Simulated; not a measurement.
**B₂H₂ (triplet): inputs that go wrong at distance B1–H3 = 1.679 Å**

3 inputs are run for B₂H₂ (triplet) as typed; the log has to tell whether the result can be used and what must change.

The runs use an electronic-structure code, Gaussian basis; the settings change from run to run.

## (1) The system

The geometry derives from a PBE0/def2-TZVP stationary point (not a proven minimum). One bond is set to the value named and the two fragments are kept rigid.

4 atoms, charge 0, spin multiplicity 3.

Atoms are counted from 1 here; the program's logs count them from 0.

Bond lengths: B1–B2 1.585 Å, B1–H4 1.197 Å. Angles: B2–B1–H4 118.9°.

## (2) Attempt 1

Input file in.yaml:

```yaml
crystal:
  periodic: [false, false, false]
  atoms:
    - {symbol: B, position_ang: [0.000000, -0.017998, 0.665694]}
    - {symbol: B, position_ang: [0.000000, -0.017998, -0.919388]}
    - {symbol: H, position_ang: [0.000000, 1.451961, 1.477026]}
    - {symbol: H, position_ang: [0.000000, -1.065866, 1.244056]}
basis:
  gaussian: {orbitals: 6-31G}
magnetization: {spin_polarized: false, initial_magnetization: 2}
correlation: {method: fic_mrcisd_q, electrons: all, active_space: {window: {electrons: 4, orbitals: 4}, places: [1, 2]}}
scf: {lower_state_search: off}
```

The run is started by

```
$ dft run in.yaml --threads 1 --pin off --events-out ev --progress --plain --max-ram 2393MiB
```

What it wrote:

```text
Error: invalid value for `correlation.active_space`: name one of window, places and ras
```

Run time: 0.03 s. Hardware: 1 thread of Intel Xeon 6975P-C, shared host.

**Diagnosis.** The run was refused. The active space is defined twice. Cure: keep one definition.

## (3) Attempt 2

Input file in.yaml:

```yaml
crystal:
  periodic: [false, false, false]
  atoms:
    - {symbol: B, position_ang: [0.000000, -0.017998, 0.665694]}
    - {symbol: B, position_ang: [0.000000, -0.017998, -0.919388]}
    - {symbol: H, position_ang: [0.000000, 1.451961, 1.477026]}
    - {symbol: H, position_ang: [0.000000, -1.065866, 1.244056]}
basis:
  gaussian: {orbitals: 6-31G}
magnetization: {spin_polarized: true, initial_magnetization: 3}
hamiltonian: {xc: {name: PBE}, pseudopotentials: {relativity: none}}
correlation: {method: bccd_t, electrons: valence}
scf: {lower_state_search: full}
```

The command is unchanged.

What it wrote:

```text
Error: a molecule whose nuclei and cores have a total charge of 12 cannot have a net charge of 0 together with 3 unpaired electrons
```

Wall time 0.03 s (1 thread of Intel Xeon 6975P-C, shared host).

What is wrong: The run was refused. The number of unpaired electrons doesn't fit the electron count. Fix: make charge and initial_magnetization agree.

## (4) Attempt 3

Input file in.yaml:

```yaml
crystal:
  periodic: [false, false, false]
  atoms:
    - {symbol: B, position_ang: [0.000000, -0.017998, 0.665694]}
    - {symbol: B, position_ang: [0.000000, -0.017998, -0.919388]}
    - {symbol: H, position_ang: [0.000000, 1.451961, 1.477026]}
    - {symbol: H, position_ang: [0.000000, -1.065866, 1.244056]}
basis:
  gaussian: {orbitals: STO-3G}
magnetization: {spin_polarized: false, initial_magnetization: 2}
correlation: {method: sc_nevpt2, electrons: all, active_space: {window: {electrons: 4, orbitals: 4}, states: [{multiplicity: 3, weights: [1, 1]}], root: 5}}
```

The command is unchanged.

What it wrote:

```text
Error: the active space averages no state 5, counted from zero
```

Run time: 0.03 s. Hardware: 1 thread of Intel Xeon 6975P-C, shared host.

Diagnosis: The run was refused. The root asked for lies beyond the states averaged. Fix: average more states or name a lower root.

## (5) Summary

```csv
attempt,level,ended,cause,time
1,"MRCISD+Q(4,4)/6-31G",refused,the active space is defined twice,0.03 s
2,BCCD(T)/6-31G,refused,the number of unpaired electrons doesn't fit the electron count,0.03 s
3,"NEVPT2(4,4)/STO-3G",refused,the root asked for lies beyond the states averaged,0.03 s
```

3 refused.
